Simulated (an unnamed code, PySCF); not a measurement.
Reaction (SMILES): C1CCC1 + 4 C (CH4) -> 4 CC (C2H6)
Geometries: B3LYP-D3(BJ)/def2-TZVP minima from the unnamed code, one conformer each, not searched for the lowest. Frequencies are from PySCF.
Geometry of the first species:
SMILES: C1CCC1
```xyz
12

C     -0.0021     1.0817     0.1209
C      0.0007    -1.0808     0.1288
C     -1.0806    -0.0019    -0.1307
C      1.0820     0.0010    -0.1189
H      0.0003     1.9568    -0.5289
H     -0.0082     1.4196     1.1583
H      0.0054    -1.9605    -0.5146
H     -0.0045    -1.4112     1.1686
H     -1.9615    -0.0007     0.5111
H     -1.4091    -0.0061    -1.1712
H      1.9558     0.0045     0.5324
H      1.4217    -0.0023    -1.1558
```

Wanted: bond separation energy (enthalpy at 298 K, with B3LYP-D3(BJ) rigid-rotor harmonic-oscillator terms), in kcal/mol. Cores are frozen in the correlated levels unless marked. No spin-orbit coupling. Non-relativistic. CBS marks a two-point X^-3 extrapolation of the correlation energy; Hartree-Fock from the larger set. [CCSD(T)-MP2]/basis is that difference in the basis named.

From measured enthalpies of formation at 298 K: -15.6 kcal/mol (C1CCC1 6.8, G2/97 table; C (CH4) -17.8, ATcT 1.112; CC (C2H6) -20.0, ATcT 1.112). It holds spin-orbit effects, and any other conformers, which the calculations lack, and core correlation, which the frozen-core levels lack. This is an older compilation, not checked against later work.

```
level                                                     program  bond separation energy (kcal/mol)  error against measurement
-------------------------------------------------  --------------  ---------------------------------  -------------------------
HF/aug-cc-pVDZ                                            unnamed                              -19.5                       -3.9
HF/cc-pVDZ                                                unnamed                              -19.6                       -4.0
BLYP-D3(BJ)/def2-TZVPD                            unnamed + dftd3                              -16.1                       -0.5
revPBE/def2-TZVPD                                         unnamed                              -14.1                        1.5
PBE0-D3(BJ)/def2-TZVPD                            unnamed + dftd3                              -17.4                       -1.8
TPSSh-D3(BJ)/def2-TZVPD                             PySCF + dftd3                              -15.7                       -0.1
RI-MP2/CBS(cc-pVTZ,cc-pVQZ)+[CCSD(T)-MP2]/cc-pVTZ         unnamed                              -16.0                       -0.4
```
